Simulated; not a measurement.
Results of PBE (plane waves, PAW) for rock-salt SrTe.

Run with plane-wave cutoff 520 eV, 10×10×10 k mesh, Fermi–Dirac smearing 0.01 eV, scalar-relativistic PAW data made under PBE.

The cell has the measured lattice: a = 6.640 Å, b = 6.640 Å, c = 6.640 Å, α = 90.00°, β = 90.00°, γ = 90.00°.

Question: What does this level give for the band gap, smallest direct gap on the k points sampled and direct gap at Γ?

Answer: 
band gap: 1.70 eV
smallest direct gap on the k points sampled: 2.44 eV
direct gap at Γ: 2.90 eV

Note: cell and atoms aren't relaxed at this level (pressure 1.2 GPa).

Spin–orbit coupling is not included; with these elements it can move the gap by several tenths of an eV or more.

Computed values are for the static lattice.

It cost around 5 core-seconds (rough) of CPU time.
